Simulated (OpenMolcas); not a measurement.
# NClO (nitrosyl chloride): CCSD(T)/6-311G(d,p)

Aim: the energy change on altering one bond length of NClO (nitrosyl chloride) at CCSD(T)/6-311G**, from 2 runs. 

Program for the calculation: OpenMolcas 26.06.

2 further runs of the same task are left out: 1 for a known fault of the program, 1 that didn't finish.

## (1) The structure to begin with

NClO has 3 atoms, charge 0, and is taken as a singlet. As SMILES, `O=NCl`. The coordinates come from a PBE0-D4/def2-TZVP relaxation.

Bond lengths: O1–N2 1.127 Å, N2–Cl3 1.944 Å. Angles: O1–N2–Cl3 113.9°.

## (2) The energy at CCSD(T)/6-311G(d,p)

job.input reads:

```
&gateway
  baslib
  $CurrDir
  coord
  3
  angstrom
  O        1.000080      -0.338330       0.513880
  N        0.052050      -0.599550      -0.035840
  Cl      -1.052130       0.937900      -0.478040
  basis
  6-311Gss
  group
  NoSym

&seward

&scf
  prorbitals
  1 1

&rasscf
  fileorb
  $Project.ScfOrb
  spin
  1
  nactel
  0 0 0
  inactive
  16
  ras2
  0
  outorbitals
  Canonical
  orblisting
  Nothing

&motra
  jobiph
  frozen
  7

&ccsdt
  cct
  triples
  2
  iterations
  50
  extrapolation
  5 4
```

The basis set 6-311G** is read from a file made from the Basis Set Exchange's data (not shown).

Launch:

```bash
export MOLCAS_MEM=1860
pymolcas job.input > job.log
```

The program printed:

```text
--- Start Module: gateway ---
[...]
--- Stop Module: gateway /rc=_RC_ALL_IS_WELL_ ---
[...]
      Basis functions           62
[...]
       Convergence after  14 Iterations
[...]
::    Total SCF energy                               -588.7373520770
[...]
      Total spin, S                                     0.0000000000
[...]
      Number of active orbitals                  0
[...]
      Spin quantum number                      0.0
[...]
      Active orbitals                            0
[...]
      Number of CSFs                             1
[...]
      Number of root(s) required                 1
[...]
      Convergence after  4 iterations
[...]
      Natural orbitals and occupation numbers for root  1
      ************************************************************************************************************************
      *                                                    Final results                                                     *
      ************************************************************************************************************************
[...]
::    RASSCF root number  1 Total energy:   -588.73735208
[...]
      Total electronic charge=   32.000000
      Total            charge=   -0.000000
[...]
      Dipole Moment (debye):
      Origin of the operator (angstrom)=   -0.3089    0.2923   -0.1385
                   X=  1.3146E+00               Y= -1.4702E+00               Z=  5.6520E-01           Total=  2.0516E+00
      Quadrupole Moment (debye*angstrom):
[...]
--- Start Module: motra ---
[...]
      *** WARNING: Default frozen orbitals is overwritten by user input.
      *** Default values:   7
[...]
--- Stop Module: motra /rc=_RC_ALL_IS_WELL_ ---
--- Start Module: ccsdt ---
[...]
      Convergence after                    17  Iterations
      Total energy (diff) :    -589.26383640      -0.00000007
[...]
 METHOD                       : CCSD+T(CCSD)+<T3(1)WT1> = CCSD(T)
[...]
       CCSD     =      -589.2638364020880
[...]
--- Stop Module: ccsdt /rc=_RC_ALL_IS_WELL_ ---
[...]
```

Wall time 12 s (1 thread of Arm Neoverse V1, shared host); peak memory 0.4 GiB.

## (3) The distorted shape, same level

job.inp reads:

```
* ClNO CCSD(T)
&GATEWAY
BasLib = $CurrDir
Coord
3
angstrom
O        0.889688      -0.184621       0.469670
N       -0.058342      -0.445841      -0.080050
Cl      -1.052130       0.937900      -0.478040
Basis = 6-311Gss
Group = NoSym
&SEWARD
&SCF
PrOrbitals = 1 1
&RASSCF
FileOrb = $Project.ScfOrb
Spin = 1
Nactel = 0 0 0
Inactive = 16
Ras2 = 0
OutOrbitals = Canonical
OrbListing = Nothing
&MOTRA
JobIph
Frozen = 7
&CCSDT
CCT
Triples = 2
Iterations = 50
Extrapolation = 5 4
```

The basis set 6-311G** is read from a file made from the Basis Set Exchange's data (not shown).

Launch:

```bash
export MOLCAS_MEM=1860
pymolcas job.inp > job.log
```

The program printed:

```text
--- Start Module: gateway ---
[...]
--- Stop Module: gateway /rc=_RC_ALL_IS_WELL_ ---
[...]
      Basis functions           62
[...]
       Convergence after  13 Iterations
[...]
::    Total SCF energy                               -588.7333218312
[...]
      Total spin, S                                     0.0000000000
[...]
      Number of active orbitals                  0
[...]
      Spin quantum number                      0.0
[...]
      Active orbitals                            0
[...]
      Number of CSFs                             1
[...]
      Number of root(s) required                 1
[...]
      Convergence after  4 iterations
[...]
      Natural orbitals and occupation numbers for root  1
      ************************************************************************************************************************
      *                                                    Final results                                                     *
      ************************************************************************************************************************
[...]
::    RASSCF root number  1 Total energy:   -588.73332183
[...]
      Total electronic charge=   32.000000
      Total            charge=   -0.000000
[...]
      Dipole Moment (debye):
      Origin of the operator (angstrom)=   -0.3598    0.3633   -0.1589
                   X=  2.2600E-01               Y= -3.5626E-01               Z=  8.6038E-02           Total=  4.3059E-01
      Quadrupole Moment (debye*angstrom):
[...]
--- Start Module: motra ---
[...]
      *** WARNING: Default frozen orbitals is overwritten by user input.
      *** Default values:   7
[...]
--- Stop Module: motra /rc=_RC_ALL_IS_WELL_ ---
--- Start Module: ccsdt ---
[...]
      Convergence after                    17  Iterations
      Total energy (diff) :    -589.25278340       0.00000002
[...]
 METHOD                       : CCSD+T(CCSD)+<T3(1)WT1> = CCSD(T)
[...]
       CCSD     =      -589.2527834041655
[...]
--- Stop Module: ccsdt /rc=_RC_ALL_IS_WELL_ ---
[...]
```

It took 11 s on 1 thread of Arm Neoverse V1, shared host; peak memory 0.4 GiB.

## (4) Results

At CCSD(T)/6-311G**, 7 core orbitals frozen:

| quantity | value |
| --- | --- |
| first shape: total energy | -589.28908 Eh |
| first shape: dipole moment (mean-field density) | 2.05 D |
| first shape: HOMO energy (Hartree–Fock orbitals) | -11.78 eV |
| first shape: LUMO energy (Hartree–Fock orbitals) | 1.13 eV |
| first shape: HOMO–LUMO gap (Hartree–Fock orbitals) | 12.91 eV |
| first shape: correlation energy (7 core orbitals frozen) | -551.7 mEh |
| first shape: (T) correction | -25.25 mEh |
| distorted shape: total energy | -589.27506 Eh |
| distorted shape: dipole moment (mean-field density) | 0.43 D |
| distorted shape: HOMO energy (Hartree–Fock orbitals) | -11.95 eV |
| distorted shape: LUMO energy (Hartree–Fock orbitals) | 1.85 eV |
| distorted shape: HOMO–LUMO gap (Hartree–Fock orbitals) | 13.80 eV |
| distorted shape: correlation energy (7 core orbitals frozen) | -541.7 mEh |
| distorted shape: (T) correction | -22.27 mEh |
| energy change with the N2–Cl3 bond shortened from 1.944 to 1.749 Å | 0.382 eV |

In words: With the N2–Cl3 bond shortened from 1.944 to 1.749 Å the energy rises by 0.38 eV (8.8 kcal/mol). The first shape isn't relaxed at this level, so the change isn't measured from a minimum. The triples (first shape) make up 4.6 % of the correlation energy. The triples (distorted shape) make up 4.1 % of the correlation energy.
